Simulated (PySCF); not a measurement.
**C5H8 (SMILES C=C/C=C/C): levels of theory compared**

Aim: a comparison of 6 runs (M06-L/def2-SVP, PBE/def2-SVP, PBE0/def2-SVP, TPSS/def2-SVP, revPBE/def2-SVP, CCSD(T)/def2-SVP) of C5H8. 

The results are computed with PySCF 2.14.0.

**1. The structure to begin with**

The species is C5H8 (13 atoms), meant as a singlet with charge 0. SMILES: `C=C/C=C/C`. The shape is that of a GFN2-xTB optimisation. This is one conformer, not always the lowest.

Bond lengths: C1–C2 1.329 Å, C2–C3 1.444 Å, C3–C4 1.333 Å, C4–C5 1.495 Å, C1–H6 1.078 Å, C1–H7 1.076 Å, C2–H8 1.083 Å, C3–H9 1.083 Å, C4–H10 1.082 Å, C5–H11 1.090 Å, C5–H12 1.090 Å, C5–H13 1.086 Å. Some angles: C1–C2–C3 123.8°, C2–C3–C4 123.9°, C3–C4–C5 123.9°, C1–C2–H8 120.1°, C3–C2–H8 116.1°, C2–C1–H6 121.4°, C2–C1–H7 122.2°, C2–C3–H9 116.3°, C4–C3–H9 119.8°, C3–C4–H10 119.4°.

**2. The energy at M06-L/def2-SVP (run 1)**

calc.py

```python
from pyscf import gto, dft

molecule = gto.M(
    atom=[
    ('C', (-0.864650, 1.993330, -1.501680)),
    ('C', (-0.432100, 1.436070, -0.374990)),
    ('C', (-0.074340, 0.042450, -0.253760)),
    ('C', (0.354710, -0.518600, 0.876350)),
    ('C', (0.722590, -1.962460, 1.002580)),
    ('H', (-0.972590, 1.419380, -2.407510)),
    ('H', (-1.124020, 3.036110, -1.562190)),
    ('H', (-0.330620, 2.033450, 0.522440)),
    ('H', (-0.170130, -0.557680, -1.149710)),
    ('H', (0.447540, 0.087210, 1.767990)),
    ('H', (-0.135340, -2.595830, 0.777980)),
    ('H', (1.511480, -2.219690, 0.296310)),
    ('H', (1.067460, -2.193730, 2.006210)),
],
    max_memory=1860,
    verbose=3,
    basis='def2-svp',
)

mf = dft.RKS(molecule)
mf.xc = 'm06-l'
mf.grids.level = 5
mf.conv_tol = 1e-10
mf.kernel()
if not mf.converged:
    mf = mf.newton().run(mf.mo_coeff, mf.mo_occ)

e_tot = mf.e_tot
print('E = %.10f Eh' % e_tot)
```

On the command line:

```sh
$ OMP_NUM_THREADS=1 python calc.py
```

Output:

```text
converged SCF energy = -195.132293771186
E = -195.1322937712 Eh
```

Run time: 80 s. Hardware: 1 thread of Intel Xeon at 2.70GHz, shared host; peak memory 0.64 GiB.

**3. A single-point energy at PBE/def2-SVP (run 2)**

input.xyz

```xyz
13
C5H8
C     -0.864650     1.993330    -1.501680
C     -0.432100     1.436070    -0.374990
C     -0.074340     0.042450    -0.253760
C      0.354710    -0.518600     0.876350
C      0.722590    -1.962460     1.002580
H     -0.972590     1.419380    -2.407510
H     -1.124020     3.036110    -1.562190
H     -0.330620     2.033450     0.522440
H     -0.170130    -0.557680    -1.149710
H      0.447540     0.087210     1.767990
H     -0.135340    -2.595830     0.777980
H      1.511480    -2.219690     0.296310
H      1.067460    -2.193730     2.006210
```

calc.py

```python
from pyscf import gto, dft

mol = gto.Mole()
mol.atom = 'input.xyz'
mol.spin = 0
mol.basis = 'def2-svp'
mol.charge = 0
mol.verbose = 3
mol.max_memory = 1860
mol.build()

calc0 = dft.RKS(mol, xc='pbe')
calc0.conv_tol = 1e-10
calc0.grids.level = 5
calc0.kernel()
if not calc0.converged:
    calc0 = calc0.newton().run(calc0.mo_coeff, calc0.mo_occ)

energy = calc0.e_tot
print('Final energy', energy)
```

On the command line:

```sh
$ OMP_NUM_THREADS=1 python calc.py
```

Output:

```text
converged SCF energy = -194.886581571382
Final energy -194.88658157138184
```

Wall time 33 s (1 thread of Intel Xeon at 2.70GHz, shared host); peak memory 0.59 GiB.

**4. A single-point energy at PBE0/def2-SVP (run 3)**

input.py

```python
# trans-1,3-Pentadiene
from pyscf import gto, dft

mol = gto.M(
    atom='''
C     -1.633952     3.766848    -2.837764
C     -0.816551     2.713779    -0.708628
C     -0.140482     0.080219    -0.479537
C      0.670305    -0.980012     1.656061
C      1.365497    -3.708512     1.894602
H     -1.837929     2.682239    -4.549535
H     -2.124090     5.737416    -2.952111
H     -0.624781     3.842664     0.987269
H     -0.321499    -1.053862    -2.172637
H      0.845728     0.164803     3.341017
H     -0.255756    -4.905408     1.470169
H      2.856283    -4.194606     0.559945
H      2.017207    -4.145549     3.791187
''',
    max_memory=1860,
    unit='bohr',
    verbose=4,
    basis='def2-svp',
    charge=0,
)

mf = dft.RKS(mol)
mf.xc = 'pbe0'
mf.grids.level = 5
mf.conv_tol = 1e-10
mf.kernel()
if not mf.converged:
    mf = mf.newton().run(mf.mo_coeff, mf.mo_occ)

energy = mf.e_tot
print(f'total energy: {energy:.8f} hartree')
```

On the command line:

```sh
$ OMP_NUM_THREADS=1 python input.py
```

Output:

```text
PySCF version 2.14.0

[... 80 lines left out ...]
converged SCF energy = -194.919473332886
total energy: -194.91947333 hartree
```

It took 37 s on 1 thread of Intel Xeon at 2.70GHz, shared host; peak memory 0.58 GiB.

Runs 4 to 5 aren't shown in full; the table further down has their settings and results.

**5. The energy at CCSD(T)/def2-SVP (run 6)**

run.py

```python
# trans-1,3-Pentadiene
from pyscf import gto, cc

mol = gto.M(
    atom=[
    ('C', (-0.864650, 1.993330, -1.501680)),
    ('C', (-0.432100, 1.436070, -0.374990)),
    ('C', (-0.074340, 0.042450, -0.253760)),
    ('C', (0.354710, -0.518600, 0.876350)),
    ('C', (0.722590, -1.962460, 1.002580)),
    ('H', (-0.972590, 1.419380, -2.407510)),
    ('H', (-1.124020, 3.036110, -1.562190)),
    ('H', (-0.330620, 2.033450, 0.522440)),
    ('H', (-0.170130, -0.557680, -1.149710)),
    ('H', (0.447540, 0.087210, 1.767990)),
    ('H', (-0.135340, -2.595830, 0.777980)),
    ('H', (1.511480, -2.219690, 0.296310)),
    ('H', (1.067460, -2.193730, 2.006210)),
],
    basis='def2-svp',
    verbose=3,
    max_memory=1860,
    charge=0,
)

myscf = mol.RHF()
myscf.conv_tol = 1e-10
myscf.kernel()
if not myscf.converged:
    myscf = myscf.newton().run(myscf.mo_coeff, myscf.mo_occ)

mycc = cc.CCSD(myscf, frozen=5)
mycc.kernel()
e_t = mycc.ccsd_t()
etot = mycc.e_tot + e_t
print('E(%s) = %.9f' % ('CCSD(T)', etot))
```

On the command line:

```sh
$ OMP_NUM_THREADS=1 python run.py
```

Output:

```text
converged SCF energy = -193.817841758418
E(CCSD) = -194.5515474694367  E_corr = -0.7337057110183839
CCSD(T) correction = -0.0265965079255925
E(CCSD(T)) = -194.578143977
```

Run time: 99 s. Hardware: 1 thread of Intel Xeon at 2.70GHz, shared host; peak memory 0.94 GiB.

**6. Overview of the runs**

```tsv
run	level	integration grid	frozen core orbitals	energy (Eh)	dipole moment (D) of the reference	HOMO energy (eV)	LUMO energy (eV)	wall time
1	M06-L/def2-SVP	5	–	-195.132294	0.70	-5.52	-1.30	80 s
2	PBE/def2-SVP	5	–	-194.886582	0.67	-5.36	-1.45	33 s
3	PBE0/def2-SVP	5	–	-194.919473	0.63	-6.37	-0.52	37 s
4	TPSS/def2-SVP	5	–	-195.203683	0.61	-5.36	-1.28	71 s
5	revPBE/def2-SVP	5	–	-195.105147	0.65	-5.31	-1.38	39 s
6	CCSD(T)/def2-SVP	–	5	-194.578144	0.59	-8.45	3.32	99 s
```

**7. Summary of results**

| quantity | value |
| --- | --- |
| run 6: total energy | -194.57814 Eh |
| run 6: dipole moment (Hartree–Fock density) | 0.59 D |
| run 6: HOMO energy (Hartree–Fock orbitals) | -8.45 eV |
| run 6: LUMO energy (Hartree–Fock orbitals) | 3.32 eV |
| run 6: HOMO–LUMO gap (Hartree–Fock orbitals) | 11.77 eV |
| run 6: correlation energy (5 core orbitals frozen) | -760.3 mEh |
| run 6: (T) correction | -26.60 mEh |
| run 6: T1 diagnostic | 0.010 |

**Reading.** Among the runs that give it from their own density at one geometry, the dipole moment runs from 0.61 D (TPSS/def2-SVP) to 0.70 D (M06-L/def2-SVP). Among the like runs compared (one geometry, species and surroundings), the HOMO–LUMO gap runs from 3.91 eV (PBE/def2-SVP) to 5.85 eV (PBE0/def2-SVP). Totals of different functionals can't be ranked against each other. All runs together took 6 min, the longest 99 s.
